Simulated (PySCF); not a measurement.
The scaffold NC-X carries different groups X. All species are isolated molecules in the gas phase. Strings in code marks are SMILES.

These are PBE-D3(BJ)/def2-TZVP // B3LYP-D3(BJ)/def2-TZVP (PySCF) values and carry that method's errors. Delta-SCF ions had no search for a lower state. Excitations are Tamm–Dancoff values on a coarser integration grid. The basis has no diffuse functions, so Rydberg states are missing or too high.

```json
[
 {"species": "X = ethyl", "vertical ionisation energy (Delta-SCF) (eV)": "11.50", "T1 excitation (TDA) (eV)": "6.49"},
 {"species": "X = hydroxy (`N#CO`)", "vertical ionisation energy (Delta-SCF) (eV)": "11.83", "T1 excitation (TDA) (eV)": "6.04"},
 {"species": "X = methoxy", "vertical ionisation energy (Delta-SCF) (eV)": "10.91", "T1 excitation (TDA) (eV)": "6.25"},
 {"species": "X = amino", "vertical ionisation energy (Delta-SCF) (eV)": "10.57", "T1 excitation (TDA) (eV)": "5.76"},
 {"species": "X = methylthio (`CSC#N`)", "vertical ionisation energy (Delta-SCF) (eV)": "9.78", "T1 excitation (TDA) (eV)": "4.31"},
 {"species": "X = vinyl (`C=CC#N`)", "vertical ionisation energy (Delta-SCF) (eV)": "10.72", "T1 excitation (TDA) (eV)": "3.78"},
 {"species": "X = ethynyl (`C#CC#N`)", "vertical ionisation energy (Delta-SCF) (eV)": "11.37", "T1 excitation (TDA) (eV)": "–"},
 {"species": "X = isocyano (`[C-]#[N+]C#N`)", "vertical ionisation energy (Delta-SCF) (eV)": "–", "T1 excitation (TDA) (eV)": "4.67"}
]
```
